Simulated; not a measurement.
Reactions of C₃H₃NO, SMILES `c1cnoc1`.

Computed with an electronic-structure code on PBE0-D4/def2-TZVP structures; ΔE is electronic, products minus reactants. CCSD(T)/CBS is the MP2 limit (def2-TZVPP, def2-QZVPP) plus CCSD(T) − MP2 in def2-TZVPP, frozen cores. This one scheme is used for every species, atoms too. DFT in def2-TZVPP. B3LYP here is the variant with VWN-RPA as its local correlation; programs differ in this. Open shells (•) are unrestricted, without spin–orbit coupling. Spin–orbit coupling would lower the free atoms: a little for C, O. One conformer a species, not always the lowest.

| reaction | CCSD/CBS(def2) (eV) | B3LYP-D4 (eV) | CCSD(T)/CBS(def2) (eV) |
| --- | --- | --- | --- |
| `c1cnoc1` → `C=C1OC1=N` | 1.08 | 1.00 | 1.12 |
| `c1cnoc1` → `CN=C=C=O` | 1.26 | 1.00 | 1.22 |
| `c1cnoc1` → `CC(=O)C#N` | -0.99 | -0.87 | -0.89 |
| `c1cnoc1` → `C#COC=N` | 1.20 | 1.26 | 1.29 |
| `c1cnoc1` → 3 C• + 3 H• + N• + O• | 35.77 | 36.98 | 36.75 |
| `c1cnoc1` → `C=C(O)C#N` | -0.65 | -0.53 | -0.56 |
| `c1cnoc1` → `C=C1N=C1O` | 1.12 | 1.12 | 1.19 |
| `c1cnoc1` → `C#C/N=C/O` | 0.53 | 0.51 | 0.61 |
| `c1cnoc1` → `c1cocn1` | -1.07 | -0.99 | -1.02 |

Largest T1 diagnostic: 0.018, for `CN=C=C=O`.

Wall times of runs on species here: PBE0-D4/def2-TZVP vibrational analysis (9 runs), 32 s to 2.9 min each. They ran on 2 to 4 threads of various AMD EPYC and Arm Neoverse processors (where recorded), plus one NVIDIA H100 GPU for one of the runs. Some shared hosts and GPUs; development build.
